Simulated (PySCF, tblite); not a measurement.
# C4H3N: changes of charge

What do calculations give for the changes of charge of C4H3N (`C=C=CC#N`)?

Computed with tblite 0.8.0 and PySCF 2.14.0 and routines of our own; the level stands in each step. Atoms count from 0.

## 1. The starting structure

8 atoms, charge 0, multiplicity 1; geometry from: start built from the parent or by distance geometry.

## 2. Optimising the geometry with GFN2-xTB

The job: settings as JSON, then the geometry in Å.

```
{"job": {"kind": "relax", "xc": "GFN2-xTB", "basis": "xTB"}, "charge": 0, "multiplicity": 1}
C     -1.631500     0.188200     0.018600
C     -0.427100    -0.189100    -0.143900
C      0.841500    -0.578300    -0.253400
C      1.805000     0.350700     0.230700
N      2.622900     1.060700     0.671900
H     -2.074900     0.771600    -0.778000
H     -2.135100    -0.094800     0.923600
H      1.017300    -1.490100    -0.718800
```

On the command line:

```
$ OMP_NUM_THREADS=1 python redox_run.py task.json out
```

This one command runs all jobs of the session in turn.

Log:

```text
step      E/eV     max force
  0    -350.68540    2.937
  1    -350.56976    7.295
  2    -350.78536    2.002
  3    -350.76209    3.839
  4    -350.82976    0.510
  5    -350.84305    0.437
  6    -350.86849    0.613
  7    -350.87719    0.272
  8    -350.87961    0.180
  9    -350.88199    0.201
 10    -350.88414    0.259
 11    -350.88567    0.187
 12    -350.88685    0.134
 13    -350.88789    0.155
 14    -350.88868    0.159
 15    -350.88919    0.091
 16    -350.88952    0.052
 17    -350.88978    0.076
 18    -350.89001    0.078
 19    -350.89023    0.046
 20    -350.89055    0.073
 21    -350.89108    0.101
 22    -350.89186    0.156
 23    -350.89269    0.151
 24    -350.89322    0.072
 25    -350.89341    0.038
 26    -350.89352    0.050
 27    -350.89359    0.038
 28    -350.89361    0.014
 29    -350.89361    0.006
```

Relaxation path: (the energy doesn't fall at every step)

```csv
step,energy from step 0 (eV),largest force (eV/Å)
0,0.0000,2.9372
1,0.1156,7.2948
2,-0.1000,2.0020
3,-0.0767,3.8387
4,-0.1444,0.5097
5,-0.1576,0.4367
6,-0.1831,0.6131
7,-0.1918,0.2725
8,-0.1942,0.1801
9,-0.1966,0.2008
10,-0.1987,0.2590
11,-0.2003,0.1868
12,-0.2014,0.1342
13,-0.2025,0.1545
14,-0.2033,0.1586
15,-0.2038,0.0913
16,-0.2041,0.0519
17,-0.2044,0.0756
18,-0.2046,0.0777
19,-0.2048,0.0465
20,-0.2052,0.0726
21,-0.2057,0.1009
22,-0.2065,0.1564
23,-0.2073,0.1508
24,-0.2078,0.0716
25,-0.2080,0.0385
26,-0.2081,0.0505
27,-0.2082,0.0382
28,-0.2082,0.0140
29,-0.2082,0.0057
```

Close pairs (by a distance rule), those that changed most:

```csv
bond,before (Å),after (Å),change (Å)
C2–H7,1.039,1.083,+0.044
C1–C2,1.331,1.307,-0.025
C3–N4,1.169,1.146,-0.023
C0–C1,1.273,1.289,+0.016
C2–C3,1.423,1.410,-0.014
C0–H6,1.074,1.078,+0.004
C0–H5,1.082,1.078,-0.004
```

The end geometry stands in the next job.

## 3. Vibrational analysis with GFN2-xTB

The job: settings as JSON, then the geometry in Å.

```
{"job": {"kind": "ir", "xc": "GFN2-xTB", "basis": "xTB"}, "charge": 0, "multiplicity": 1}
C     -1.667591     0.177586     0.009916
C     -0.432697    -0.171382    -0.109909
C      0.824390    -0.508061    -0.229716
C      1.865048     0.318944     0.239352
N      2.723772     0.979241     0.614234
H     -2.170592     0.748208    -0.754271
H     -2.252875    -0.088086     0.875503
H      1.128660    -1.437626    -0.694239
```

Log:

```text
mode    cm-1     km/mol
  1     126.7      3.35
  2     295.1      0.28
  3     326.9      5.73
  4     347.5      4.34
  5     575.4      4.50
  6     599.1     12.83
  7     819.5     20.22
  8     847.4     47.53
  9     936.4      3.00
 10     970.4      0.62
 11    1104.7      0.36
 12    1287.9     15.45
 13    1413.1      1.91
 14    2071.7    284.10
 15    2376.5    222.36
 16    3032.8      3.84
 17    3078.2      1.93
 18    3086.4      3.56
ZPE 139.338  H(298)-E 155.734  G(298)-E 66.044 kJ/mol  S 300.82 J/(mol K)
```

Which atoms move in the most intense modes:

```csv
cm⁻¹,km/mol,atoms
327,5.7,"C3 30 %, C1 28 %, N4 12 %, H5 11 %"
575,4.5,"C3 44 %, C1 31 %, N4 11 %"
599,12.8,"C3 35 %, C2 28 %, H5 16 %, H6 16 %"
820,20.2,"H7 60 %, H6 14 %, H5 14 %, C2 10 %"
847,47.5,"H6 38 %, H5 37 %, C0 21 %"
1288,15.4,"C2 34 %, H5 24 %, H6 24 %, H7 11 %"
2072,284.1,"C1 67 %, C0 17 %, C2 14 %"
2376,222.4,"C3 60 %, N4 39 %"
```

## 4. Geometry optimisation at PBE0-D3(BJ)/def2-SVP

The job, as its differences from that of step 3:

```diff
@@ -1,2 +1,2 @@
-{"job": {"kind": "ir", "xc": "GFN2-xTB", "basis": "xTB"}, "charge": 0, "multiplicity": 1}
+{"job": {"xc": "PBE0", "basis": "def2-SVP", "d3": "d3bj", "grid": 1, "kind": "geom"}, "charge": 0, "multiplicity": 1}
 C     -1.667591     0.177586     0.009916
```

Log:

```text
step   0  E = -208.49008432  max force = 0.025796
step   1  E = -208.49185828  max force = 0.001672
step   2  E = -208.49186764  max force = 0.000193
optimisation converged
```

Run time: 6 s. Hardware: 1 thread of Arm Neoverse V2, shared host.

Along the way:

```csv
step,energy from step 0 (eV),largest force component (eV/Å)
0,0.0000,1.3265
1,-0.0483,0.0860
2,-0.0485,0.0099
```

Distances of close pairs at the start and the end, largest changes first:

```csv
bond,before (Å),after (Å),change (Å)
C2–C3,1.410,1.428,+0.018
C0–H6,1.078,1.095,+0.017
C0–H5,1.078,1.095,+0.017
C2–H7,1.083,1.097,+0.014
C3–N4,1.146,1.160,+0.013
C0–C1,1.289,1.302,+0.013
C1–C2,1.307,1.318,+0.011
```

The final coordinates are the input of the step that follows.

```csv
at the end point,value
point group (found at 0.08 Å tolerance),Cs
"rotational constants (GHz, main isotopes)","25.929, 2.677, 2.469"
dipole moment (D),4.27
```

## 5. Harmonic vibrations (C4H3N): PBE0-D3(BJ)/def2-SVP

The job: settings as JSON, then the geometry in Å.

```
{"job": {"xc": "PBE0", "basis": "def2-SVP", "d3": "d3bj", "grid": 2, "kind": "hessian"}, "charge": 0, "multiplicity": 1}
C     -1.690751     0.164125    -0.001606
C     -0.434876    -0.160782    -0.109248
C      0.835372    -0.494383    -0.221488
C      1.894684     0.338339     0.251484
N      2.769520     0.999875     0.627876
H     -2.194765     0.735520    -0.788508
H     -2.272894    -0.118410     0.882176
H      1.118292    -1.443255    -0.693625
```

Log:

```text
coarse grid: 7272 points
cycle   1  E = -208.4161320034  dE =  6.275e-01  |g| = 4.160e-01  |ddm| = 3.342e+00
cycle   2  E = -208.2480842709  dE =  1.680e-01  |g| = 9.531e-01  |ddm| = 1.041e+00
cycle   3  E = -208.4609653668  dE = -2.129e-01  |g| = 6.804e-02  |ddm| = 7.175e-01
cycle   4  E = -208.4621656921  dE = -1.200e-03  |g| = 2.220e-02  |ddm| = 9.548e-02
cycle   5  E = -208.4622943352  dE = -1.286e-04  |g| = 5.605e-03  |ddm| = 2.440e-02
cycle   6  E = -208.4623014850  dE = -7.150e-06  |g| = 1.695e-03  |ddm| = 6.048e-03
final grid: 71944 points
cycle   7  E = -208.4918756700  dE = -9.721e-06  |g| = 4.619e-03  |ddm| = 1.767e-02
cycle   8  E = -208.4918729155  dE =  2.754e-06  |g| = 5.680e-03  |ddm| = 1.000e-02
cycle   9  E = -208.4918816090  dE = -8.693e-06  |g| = 1.176e-03  |ddm| = 5.701e-03
cycle  10  E = -208.4918819648  dE = -3.559e-07  |g| = 8.915e-05  |ddm| = 1.063e-03
cycle  11  E = -208.4918819662  dE = -1.331e-09  |g| = 5.235e-05  |ddm| = 1.167e-04
cycle  12  E = -208.4918819668  dE = -5.862e-10  |g| = 1.822e-05  |ddm| = 6.303e-05
cycle  13  E = -208.4918819668  dE = -7.464e-11  |g| = 7.777e-06  |ddm| = 1.991e-05
converged SCF energy = -208.4918819668

mode    cm-1
  1     141.1
  2     314.3
  3     376.2
  4     380.9
  5     613.2
  6     652.0
  7     866.2
  8     883.9
  9     968.5
 10     969.8
 11    1123.7
 12    1326.2
 13    1452.6
 14    2092.2
 15    2394.6
 16    3153.2
 17    3176.5
 18    3249.1
ZPE 144.354  H(298)-E 160.179  G(298)-E 71.497 kJ/mol  S 297.44 J/(mol K)
```

It took 70 s on 1 thread of Arm Neoverse V2, shared host; peak memory 1.3 GiB.

Zero-point energy 144.35 kJ/mol (xTB gave 139.34).

## 6. Single point (C4H3N): wB97X-D3(BJ)/ma-def2-TZVP

Geometry: PBE0-D3(BJ)/def2-SVP.

The job, as its differences from that of step 5:

```diff
@@ -1,2 +1,2 @@
-{"job": {"xc": "PBE0", "basis": "def2-SVP", "d3": "d3bj", "grid": 2, "kind": "hessian"}, "charge": 0, "multiplicity": 1}
+{"job": {"kind": "sp", "xc": "wB97X", "basis": "ma-def2-TZVP", "d3": "d3bj", "grid": 2}, "charge": 0, "multiplicity": 1}
 C     -1.690751     0.164125    -0.001606
```

Log:

```text
coarse grid: 7272 points
cycle   1  E = -208.9945357392  dE =  7.863e-01  |g| = 5.078e-01  |ddm| = 2.411e+00
cycle   2  E = -208.9365707367  dE =  5.797e-02  |g| = 7.952e-01  |ddm| = 8.393e-01
cycle   3  E = -209.0670047702  dE = -1.304e-01  |g| = 3.648e-02  |ddm| = 4.235e-01
cycle   4  E = -209.0676191036  dE = -6.143e-04  |g| = 1.291e-02  |ddm| = 1.072e-01
cycle   5  E = -209.0676783533  dE = -5.925e-05  |g| = 7.229e-03  |ddm| = 2.474e-02
cycle   6  E = -209.0676940049  dE = -1.565e-05  |g| = 1.515e-03  |ddm| = 1.024e-02
cycle   7  E = -209.0676953302  dE = -1.325e-06  |g| = 7.633e-04  |ddm| = 4.377e-03
final grid: 71944 points
cycle   8  E = -209.0529393001  dE = -2.498e-05  |g| = 1.614e-03  |ddm| = 8.178e-02
cycle   9  E = -209.0529397549  dE = -4.548e-07  |g| = 9.957e-04  |ddm| = 4.991e-03
cycle  10  E = -209.0529399468  dE = -1.919e-07  |g| = 4.599e-04  |ddm| = 1.029e-03
cycle  11  E = -209.0529399880  dE = -4.121e-08  |g| = 1.921e-04  |ddm| = 4.177e-04
cycle  12  E = -209.0529399956  dE = -7.650e-09  |g| = 4.540e-05  |ddm| = 2.036e-04
converged SCF energy = -209.0529399956
```

Run time: 6.8 s. Hardware: 1 thread of Arm Neoverse V2, shared host; peak memory 0.65 GiB.

## 7. Single point (C4H3N+ (doublet)): wB97X-D3(BJ)/ma-def2-TZVP

Geometry: PBE0-D3(BJ)/def2-SVP, that of another charge or spin state.

The job, as its differences from that of step 6:

```diff
@@ -1,2 +1,2 @@
-{"job": {"kind": "sp", "xc": "wB97X", "basis": "ma-def2-TZVP", "d3": "d3bj", "grid": 2}, "charge": 0, "multiplicity": 1}
+{"job": {"kind": "sp", "xc": "wB97X", "basis": "ma-def2-TZVP", "d3": "d3bj", "grid": 2}, "charge": 1, "multiplicity": 2}
 C     -1.690751     0.164125    -0.001606
```

Log:

```text
final grid: 71944 points
cycle   1  E = -208.6530490139  dE = -2.371e-02  |g| = 1.734e-01  |ddm| = 3.852e-01
cycle   2  E = -208.6533698296  dE = -3.208e-04  |g| = 1.764e-01  |ddm| = 2.483e-01
cycle   3  E = -208.6684293562  dE = -1.506e-02  |g| = 3.007e-02  |ddm| = 1.180e-01
cycle   4  E = -208.6688962350  dE = -4.669e-04  |g| = 1.342e-02  |ddm| = 2.614e-02
cycle   5  E = -208.6690617857  dE = -1.656e-04  |g| = 6.658e-03  |ddm| = 1.435e-02
cycle   6  E = -208.6691702896  dE = -1.085e-04  |g| = 2.261e-03  |ddm| = 1.769e-02
cycle   7  E = -208.6691875382  dE = -1.725e-05  |g| = 1.273e-03  |ddm| = 6.327e-03
cycle   8  E = -208.6691926323  dE = -5.094e-06  |g| = 6.832e-04  |ddm| = 3.148e-03
cycle   9  E = -208.6691948622  dE = -2.230e-06  |g| = 3.302e-04  |ddm| = 2.298e-03
cycle  10  E = -208.6691953368  dE = -4.746e-07  |g| = 1.231e-04  |ddm| = 1.265e-03
cycle  11  E = -208.6691954050  dE = -6.820e-08  |g| = 6.682e-05  |ddm| = 4.775e-04
cycle  12  E = -208.6691954169  dE = -1.192e-08  |g| = 2.706e-05  |ddm| = 2.221e-04
cycle  13  E = -208.6691954193  dE = -2.362e-09  |g| = 1.672e-05  |ddm| = 7.791e-05
converged SCF energy = -208.6691954193
```

It took 17 s on 1 thread of Arm Neoverse V2, shared host; peak memory 0.72 GiB.

## 8. Relaxing the molecule with GFN2-xTB

This step treats C₄H₃N+ (doublet), labelled `[CH2][C+]=CC#N` (the label fixes atoms and charge, not where charge and spin sit).

The job: settings as JSON, then the geometry in Å.

```
{"job": {"kind": "relax", "xc": "GFN2-xTB", "basis": "xTB"}, "charge": 1, "multiplicity": 2}
C     -1.674500     0.158000    -0.006900
C     -0.445600    -0.152100    -0.132300
C      0.852800    -0.502000    -0.218300
C      1.892200     0.353000     0.230900
N      2.766300     0.996000     0.639200
H     -2.205800     0.733800    -0.797300
H     -2.272500    -0.112600     0.871200
H      1.129700    -1.434200    -0.688600
```

Log:

```text
step      E/eV     max force
  0    -336.18570    1.565
  1    -336.19011    2.880
  2    -336.21895    0.519
  3    -336.22669    0.317
  4    -336.23210    0.175
  5    -336.23559    0.189
  6    -336.23849    0.217
  7    -336.25281    0.635
  8    -336.25376    0.893
  9    -336.27262    0.497
 10    -336.28942    0.373
 11    -336.31472    0.354
 12    -336.32611    0.355
 13    -336.34572    0.431
 14    -336.35526    0.348
 15    -336.36127    0.281
 16    -336.36756    0.240
 17    -336.37317    0.214
 18    -336.37639    0.262
 19    -336.37983    0.264
 20    -336.38412    0.209
 21    -336.38883    0.208
 22    -336.39256    0.132
 23    -336.39409    0.081
 24    -336.39441    0.069
 25    -336.39468    0.056
 26    -336.39502    0.056
 27    -336.39535    0.074
 28    -336.39563    0.054
 29    -336.39587    0.059
 30    -336.39614    0.057
 31    -336.39645    0.073
 32    -336.39672    0.081
 33    -336.39684    0.038
 34    -336.39688    0.014
 35    -336.39689    0.017
 36    -336.39692    0.026
 37    -336.39695    0.033
 38    -336.39697    0.019
 39    -336.39697    0.007
```

The steps of the relaxation: (not every step is listed)

```csv
step,energy from step 0 (eV),largest force (eV/Å)
0,0.0000,1.5652
1,-0.0044,2.8797
2,-0.0333,0.5187
3,-0.0410,0.3173
4,-0.0464,0.1747
5,-0.0499,0.1891
6,-0.0528,0.2167
7,-0.0671,0.6346
8,-0.0681,0.8932
10,-0.1037,0.3733
12,-0.1404,0.3549
14,-0.1696,0.3481
16,-0.1819,0.2402
18,-0.1907,0.2617
20,-0.1984,0.2087
22,-0.2069,0.1325
24,-0.2087,0.0692
26,-0.2093,0.0564
28,-0.2099,0.0537
30,-0.2104,0.0570
32,-0.2110,0.0807
34,-0.2112,0.0140
35,-0.2112,0.0168
36,-0.2112,0.0258
37,-0.2113,0.0327
38,-0.2113,0.0193
39,-0.2113,0.0071
```

Distances of close pairs at the start and the end, largest changes first:

```csv
bond,before (Å),after (Å),change (Å)
C1–C2,1.347,1.320,-0.028
C0–H5,1.113,1.089,-0.024
C3–N4,1.159,1.143,-0.016
C2–C3,1.419,1.406,-0.013
C0–C1,1.274,1.286,+0.012
C2–H7,1.080,1.092,+0.012
C0–H6,1.096,1.089,-0.008
```

The end geometry stands in the next job.

## 9. Infrared spectrum with GFN2-xTB

The job: settings as JSON, then the geometry in Å.

```
{"job": {"kind": "ir", "xc": "GFN2-xTB", "basis": "xTB"}, "charge": 1, "multiplicity": 2}
C     -1.672966     0.165676    -0.014629
C     -0.432218    -0.164477    -0.087385
C      0.841326    -0.497181    -0.183628
C      1.901386     0.372573     0.127923
N      2.755095     1.032305     0.506281
H     -2.113839     0.974693    -0.594714
H     -2.389109    -0.343926     0.627920
H      1.153021    -1.499809    -0.483837
```

Log:

```text
mode    cm-1     km/mol
  1     132.8      5.36
  2     278.3     14.09
  3     329.8     27.72
  4     358.6      9.66
  5     517.4      1.37
  6     569.3     14.11
  7     747.8     68.74
  8     772.9     44.62
  9     842.6     79.36
 10     929.7     24.00
 11    1022.3     17.12
 12    1157.3    265.43
 13    1327.6      6.10
 14    1779.5    198.94
 15    2321.9     58.43
 16    2932.3    168.45
 17    2950.6    136.57
 18    2972.3    293.25
ZPE 131.249  H(298)-E 148.014  G(298)-E 56.130 kJ/mol  S 308.18 J/(mol K)
```

The strongest bands and the atoms that carry them (share of the mass-weighted mode):

```csv
cm⁻¹,km/mol,atoms
748,68.7,"H7 63 %, C2 18 %, H5 12 %"
843,79.4,"H6 37 %, H5 33 %, C0 23 %"
1157,265.4,"H5 41 %, H6 39 %, C2 14 %"
1780,198.9,"C1 67 %, C0 19 %"
2322,58.4,"C3 58 %, N4 40 %"
2932,168.4,H7 91 %
2951,136.6,"H5 45 %, H6 45 %"
2972,293.2,"H6 46 %, H5 46 %"
```

## 10. Geometry optimisation at PBE0-D3(BJ)/def2-SVP

This step treats C4H3N+ (doublet), labelled `[CH2][C+]=CC#N` (the label fixes atoms and charge, not where charge and spin sit).

The job, as its differences from that of step 9:

```diff
@@ -1,2 +1,2 @@
-{"job": {"kind": "ir", "xc": "GFN2-xTB", "basis": "xTB"}, "charge": 1, "multiplicity": 2}
+{"job": {"xc": "PBE0", "basis": "def2-SVP", "d3": "d3bj", "grid": 1, "kind": "geom"}, "charge": 1, "multiplicity": 2}
 C     -1.672966     0.165676    -0.014629
```

Log:

```text
step   0  E = -208.11693857  max force = 0.049375
step   1  E = -208.12123962  max force = 0.007477
step   2  E = -208.12155511  max force = 0.001941
step   3  E = -208.12161980  max force = 0.000596
step   4  E = -208.12162947  max force = 0.000250
optimisation converged
```

Run time: 18 s. Hardware: 1 thread of Arm Neoverse V2, shared host.

Along the way:

```csv
step,energy from step 0 (eV),largest force component (eV/Å)
0,0.0000,2.5390
1,-0.1170,0.3845
2,-0.1256,0.0998
3,-0.1274,0.0306
4,-0.1276,0.0129
```

Distances of close pairs at the start and the end, largest changes first:

```csv
bond,before (Å),after (Å),change (Å)
C1–C2,1.320,1.357,+0.038
C3–N4,1.143,1.171,+0.027
C0–H5,1.089,1.105,+0.016
C0–H6,1.089,1.105,+0.016
C2–H7,1.092,1.105,+0.013
C2–C3,1.406,1.398,-0.008
C0–C1,1.286,1.294,+0.008
```

The end geometry stands in the next job.

```csv
at the end point,value
point group (found at 0.08 Å tolerance),C1
"rotational constants (GHz, main isotopes)","25.189, 2.697, 2.467"
⟨S²⟩,0.774
```

## 11. Harmonic vibrations (C₄H₃N+ (doublet), [CH2][C+]=CC#N): PBE0-D3(BJ)/def2-SVP

The job: settings as JSON, then the geometry in Å.

```
{"job": {"xc": "PBE0", "basis": "def2-SVP", "d3": "d3bj", "grid": 2, "kind": "hessian"}, "charge": 1, "multiplicity": 2}
C     -1.689513     0.188644    -0.056742
C     -0.441904    -0.151625    -0.100102
C      0.862298    -0.524488    -0.151236
C      1.884133     0.336970     0.259466
N      2.747830     1.057001     0.584869
H     -2.062584     1.067982    -0.611391
H     -2.416448    -0.391186     0.539441
H      1.131803    -1.518760    -0.549752
```

Log:

```text
coarse grid: 7272 points
cycle   1  E = -208.0100435552  dE =  9.969e-01  |g| = 3.499e-01  |ddm| = 2.333e+00
cycle   2  E = -206.9712186703  dE =  1.039e+00  |g| = 1.309e+00  |ddm| = 1.405e+00
cycle   3  E = -208.0809831048  dE = -1.110e+00  |g| = 1.171e-01  |ddm| = 1.256e+00
cycle   4  E = -208.0876349106  dE = -6.652e-03  |g| = 8.717e-02  |ddm| = 2.143e-01
cycle   5  E = -208.0922240884  dE = -4.589e-03  |g| = 1.726e-02  |ddm| = 8.644e-02
cycle   6  E = -208.0924597138  dE = -2.356e-04  |g| = 9.960e-03  |ddm| = 2.959e-02
cycle   7  E = -208.0925699229  dE = -1.102e-04  |g| = 6.592e-03  |ddm| = 1.795e-02
cycle   8  E = -208.0926256730  dE = -5.575e-05  |g| = 2.826e-03  |ddm| = 1.175e-02
cycle   9  E = -208.0926488389  dE = -2.317e-05  |g| = 1.682e-03  |ddm| = 9.148e-03
cycle  10  E = -208.0926572865  dE = -8.448e-06  |g| = 1.021e-03  |ddm| = 6.089e-03
final grid: 71944 points
cycle  11  E = -208.1216355093  dE = -1.285e-05  |g| = 2.700e-03  |ddm| = 1.104e-02
cycle  12  E = -208.1216365227  dE = -1.013e-06  |g| = 2.809e-03  |ddm| = 5.402e-03
cycle  13  E = -208.1216402509  dE = -3.728e-06  |g| = 1.211e-03  |ddm| = 2.992e-03
cycle  14  E = -208.1216410541  dE = -8.032e-07  |g| = 4.011e-04  |ddm| = 1.121e-03
cycle  15  E = -208.1216412885  dE = -2.344e-07  |g| = 2.863e-04  |ddm| = 7.365e-04
cycle  16  E = -208.1216415179  dE = -2.294e-07  |g| = 1.385e-04  |ddm| = 1.133e-03
cycle  17  E = -208.1216415578  dE = -3.990e-08  |g| = 5.806e-05  |ddm| = 4.871e-04
cycle  18  E = -208.1216415639  dE = -6.101e-09  |g| = 1.764e-05  |ddm| = 2.061e-04
cycle  19  E = -208.1216415643  dE = -4.279e-10  |g| = 1.214e-05  |ddm| = 4.772e-05
cycle  20  E = -208.1216415644  dE = -1.301e-10  |g| = 5.965e-06  |ddm| = 2.123e-05
cycle  21  E = -208.1216415645  dE = -4.820e-11  |g| = 1.469e-06  |ddm| = 1.420e-05
converged SCF energy = -208.1216415645

mode    cm-1
  1     124.6
  2     270.7
  3     328.3
  4     342.5
  5     495.5
  6     553.9
  7     778.9
  8     845.5
  9     906.4
 10     969.5
 11    1100.2
 12    1269.4
 13    1392.3
 14    1789.1
 15    2241.9
 16    3076.9
 17    3122.1
 18    3173.0
ZPE 136.259  H(298)-E 153.024  G(298)-E 60.896 kJ/mol  S 309.00 J/(mol K)
```

Run time: 2.5 min. Hardware: 1 thread of Arm Neoverse V2, shared host; peak memory 1.4 GiB.

Zero-point energy 136.26 kJ/mol (xTB gave 131.25).

## 12. Single point (C4H3N): wB97X-D3(BJ)/ma-def2-TZVP

Geometry: PBE0-D3(BJ)/def2-SVP, that of another charge or spin state.

The job, as its differences from that of step 11:

```diff
@@ -1,2 +1,2 @@
-{"job": {"xc": "PBE0", "basis": "def2-SVP", "d3": "d3bj", "grid": 2, "kind": "hessian"}, "charge": 1, "multiplicity": 2}
+{"job": {"kind": "sp", "xc": "wB97X", "basis": "ma-def2-TZVP", "d3": "d3bj", "grid": 2}, "charge": 0, "multiplicity": 1}
 C     -1.689513     0.188644    -0.056742
```

Log:

```text
coarse grid: 7272 points
cycle   1  E = -208.9732665580  dE =  7.619e-01  |g| = 5.189e-01  |ddm| = 2.403e+00
cycle   2  E = -208.9079119172  dE =  6.535e-02  |g| = 8.256e-01  |ddm| = 8.691e-01
cycle   3  E = -209.0510260369  dE = -1.431e-01  |g| = 4.172e-02  |ddm| = 4.512e-01
cycle   4  E = -209.0517768372  dE = -7.508e-04  |g| = 2.004e-02  |ddm| = 1.097e-01
cycle   5  E = -209.0519116235  dE = -1.348e-04  |g| = 1.070e-02  |ddm| = 3.051e-02
cycle   6  E = -209.0519495659  dE = -3.794e-05  |g| = 2.261e-03  |ddm| = 1.464e-02
cycle   7  E = -209.0519543165  dE = -4.751e-06  |g| = 1.406e-03  |ddm| = 6.598e-03
final grid: 71944 points
cycle   8  E = -209.0369463555  dE = -2.451e-05  |g| = 1.679e-03  |ddm| = 7.887e-02
cycle   9  E = -209.0369468659  dE = -5.104e-07  |g| = 1.251e-03  |ddm| = 4.946e-03
cycle  10  E = -209.0369472098  dE = -3.439e-07  |g| = 4.187e-04  |ddm| = 1.183e-03
cycle  11  E = -209.0369472609  dE = -5.107e-08  |g| = 2.330e-04  |ddm| = 5.095e-04
cycle  12  E = -209.0369472767  dE = -1.582e-08  |g| = 8.649e-05  |ddm| = 2.550e-04
cycle  13  E = -209.0369472805  dE = -3.852e-09  |g| = 3.152e-05  |ddm| = 1.254e-04
converged SCF energy = -209.0369472805
```

It took 7.3 s on 1 thread of Arm Neoverse V2, shared host; peak memory 0.62 GiB.

[end of part 1 of 3]
